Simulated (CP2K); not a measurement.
# MNDOD run of C2H2F2N (SMILES [H]/N=C/[C](F)F)

What is the vertical ionisation energy of C2H2F2N at MNDOD? 

The calculation is run with CP2K 2026.2.

### 1 The system as given

C2H2F2N has 7 atoms, charge 0, and is taken as a doublet. As SMILES, `[H]/N=C/[C](F)F`. The coordinates come from a GFN2-xTB relaxation. This is one conformer, not always the lowest.

Bond lengths: N1–C2 1.293 Å, C2–C3 1.385 Å, C3–F4 1.323 Å, C3–F5 1.313 Å, N1–H6 1.015 Å, C2–H7 1.096 Å. Angles: N1–C2–C3 120.7°, C2–C3–F4 122.8°, C2–C3–F5 126.3°, F4–C3–F5 110.9°, N1–C2–H7 125.8°, C3–C2–H7 113.5°, C2–N1–H6 114.1°.

### 2 A single-point energy at MNDOD

The input, run.inp:

```
&GLOBAL
  PROJECT_NAME run
  RUN_TYPE ENERGY
  PRINT_LEVEL MEDIUM
&END GLOBAL

&FORCE_EVAL
  METHOD Quickstep
  &DFT
    MULTIPLICITY 2
    UNRESTRICTED_KOHN_SHAM T
    ! Quickstep
    &QS
      METHOD MNDOD
      EPS_DEFAULT 1.0E-10
      &SE
        &COULOMB
          CUTOFF [angstrom] 50
          RC_RANGE [angstrom] 0
        &END COULOMB
        &EXCHANGE
          CUTOFF [angstrom] 50
          RC_RANGE [angstrom] 0
        &END EXCHANGE
      &END SE
    &END QS
    ! cluster boundary conditions
    &POISSON
      PERIODIC NONE
      POISSON_SOLVER ANALYTIC
    &END POISSON
    &SCF
      SCF_GUESS ATOMIC
      EPS_SCF 1.0E-06
      MAX_SCF 100
      &DIAGONALIZATION
        ALGORITHM STANDARD
      &END DIAGONALIZATION
      &MIXING
        METHOD DIRECT_P_MIXING
        ALPHA 0.4
      &END MIXING
    &END SCF
    &PRINT
      &MOMENTS
        PERIODIC F
        REFERENCE COM
        MAX_MOMENT 1
      &END MOMENTS
      &MO ON
        ENERGIES T
        OCCUPATION_NUMBERS T
        NDIGITS 6
        &EACH
          QS_SCF 0
        &END EACH
        ADD_LAST NUMERIC
      &END MO
      &HIRSHFELD OFF
      &END HIRSHFELD
    &END PRINT
  &END DFT
  &SUBSYS
    ! vacuum box
    &CELL
      ABC 19.3 18.3 19
      PERIODIC NONE
    &END CELL
    &COORD
      SCALED T
      N    0.46231088   0.54538033   0.56291105
      C    0.46176839   0.50584208   0.50650263
      C    0.52272850   0.47766284   0.47927895
      F    0.52457565   0.43695464   0.42176053
      F    0.58518394   0.48664918   0.50532474
      H    0.41481606   0.56304536   0.57823947
      H    0.41573109   0.49112186   0.47581316
    &END COORD
  &END SUBSYS
&END FORCE_EVAL
```

The run is started by

```
$ OMP_NUM_THREADS=1 cp2k.psmp run.inp > run.out
```

Log:

```text
CP2K| version string:                                       CP2K version 2026.2
[...]
 GLOBAL| Method name                                                        CP2K
[...]
 GLOBAL| Run type                                                         ENERGY
[...]
                             - Atoms:                                          7
[...]
                             - Spherical basis functions:                     22
[...]
 Number of electrons:                                                         15
[...]
     1 P_Mix/Diag. 0.40E+00    0.0     0.42024996       -46.7556695169 -4.68E+01
[...]
    20 DIIS/Diag.  0.12E-06    0.0     0.00000041       -53.2667026786 -8.10E-12
  *** SCF run converged in    20 steps ***
  Core-core repulsion energy [eV]:                           2165.41744286210178
  Core Hamiltonian energy [eV]:                             -2397.03429235216163
  Two-electron integral energy [eV]:                        -2435.68768774309410
  Electronic energy [eV]:                                   -3614.87813622370868
  Total energy [eV]:                                        -1449.46069336160667
  Atomic reference energy [eV]:                              1446.62566125199805
  Heat of formation [kcal/mol]:                               -65.37739874843881
[...]
 SE_DIPOLE| Moment [Debye]          2.78725135      -0.19627225       0.28666224
 SE_DIPOLE| Derivative [a.u.]       0.00000000       0.00000000       0.00000000
 ENERGY| Total FORCE_EVAL ( QS ) energy [hartree]            -53.266702678642872
[...]
```

Wall time 0.49 s (1 thread of Arm Neoverse N1, shared host); peak memory 0.14 GiB.

### 3 The singlet cation, same level

The input, mol.inp:

```
&GLOBAL
    PROJECT_NAME mol
    RUN_TYPE ENERGY
    PRINT_LEVEL MEDIUM
&END

&FORCE_EVAL
    METHOD Quickstep
    &DFT
        CHARGE 1
        MULTIPLICITY 1
        # Quickstep
        &QS
            METHOD MNDOD
            EPS_DEFAULT 1.0E-10
            &SE
                &COULOMB
                    CUTOFF [angstrom] 50
                    RC_RANGE [angstrom] 0
                &END
                &EXCHANGE
                    CUTOFF [angstrom] 50
                    RC_RANGE [angstrom] 0
                &END
            &END
        &END
        &POISSON
            PERIODIC NONE
            POISSON_SOLVER ANALYTIC
        &END
        &SCF
            SCF_GUESS ATOMIC
            EPS_SCF 1.0E-06
            MAX_SCF 80
            ADDED_MOS 4
            &DIAGONALIZATION
                ALGORITHM STANDARD
            &END
            &MIXING
                METHOD DIRECT_P_MIXING
                ALPHA 0.4
            &END
        &END
        &PRINT
            &MOMENTS
                PERIODIC F
                REFERENCE COM
                MAX_MOMENT 1
            &END
            &MO ON
                ENERGIES T
                OCCUPATION_NUMBERS T
                NDIGITS 6
                &EACH
                    QS_SCF 0
                &END
                ADD_LAST NUMERIC
            &END
            &HIRSHFELD OFF
            &END
        &END
    &END
    # atoms, cell and kinds
    &SUBSYS
        &CELL
            ABC [angstrom] 19.3 18.3 19
            PERIODIC NONE
        &END
        &COORD
            SCALED T
            N    0.46231088   0.54538033   0.56291105
            C    0.46176839   0.50584208   0.50650263
            C    0.52272850   0.47766284   0.47927895
            F    0.52457565   0.43695464   0.42176053
            F    0.58518394   0.48664918   0.50532474
            H    0.41481606   0.56304536   0.57823947
            H    0.41573109   0.49112186   0.47581316
        &END
    &END
&END
```

The run is started by

```
$ OMP_NUM_THREADS=1 cp2k.psmp mol.inp > mol.out
```

Log:

```text
CP2K| version string:                                       CP2K version 2026.2
[...]
 GLOBAL| Method name                                                        CP2K
[...]
 GLOBAL| Run type                                                         ENERGY
[...]
                             - Atoms:                                          7
[...]
                             - Spherical basis functions:                     22
[...]
 Number of electrons:                                                         28
[...]
     1 P_Mix/Diag. 0.40E+00    0.0     0.80324165       -46.1380188561 -4.61E+01
[...]
    17 DIIS/Diag.  0.76E-07    0.0     0.00000012       -52.9103780516 -2.42E-12
  *** SCF run converged in    17 steps ***
  Core-core repulsion energy [eV]:                           2165.41744286210178
  Core Hamiltonian energy [eV]:                             -2346.52951835579006
  Two-electron integral energy [eV]:                        -2517.30506332665618
  Electronic energy [eV]:                                   -3605.18205001911838
  Total energy [eV]:                                        -1439.76460715701637
  Atomic reference energy [eV]:                              1446.62566125199805
  Heat of formation [kcal/mol]:                               158.21967867028562
[...]
 SE_DIPOLE| Moment [Debye]          3.45489890      -0.75597606      -0.40119401
 SE_DIPOLE| Derivative [a.u.]       0.00000000       0.00000000       0.00000000
 ENERGY| Total FORCE_EVAL ( QS ) energy [hartree]            -52.910378051578597
[...]
```

It took 0.45 s on 1 thread of Arm Neoverse N1, shared host; peak memory 0.14 GiB.

### 4 Results

At MNDOD:

| quantity | value |
| --- | --- |
| doublet C2H2F2N: total energy | -53.26670 Eh |
| doublet C2H2F2N: dipole moment | 2.81 D |
| doublet C2H2F2N: HOMO energy (highest over α and β) | -10.10 eV |
| doublet C2H2F2N: heat of formation | -65.4 kcal/mol |
| singlet cation: total energy | -52.91038 Eh |
| singlet cation: HOMO energy | -18.53 eV |
| singlet cation: LUMO energy | -9.25 eV |
| singlet cation: HOMO–LUMO gap | 9.28 eV |
| singlet cation: heat of formation | 158.2 kcal/mol |
| vertical ionisation energy (to the singlet cation) | 9.696 eV |

What this shows: The vertical ionisation energy comes to 9.70 eV (224 kcal/mol). Only the singlet of the ionised species was computed; a triplet could lie lower.
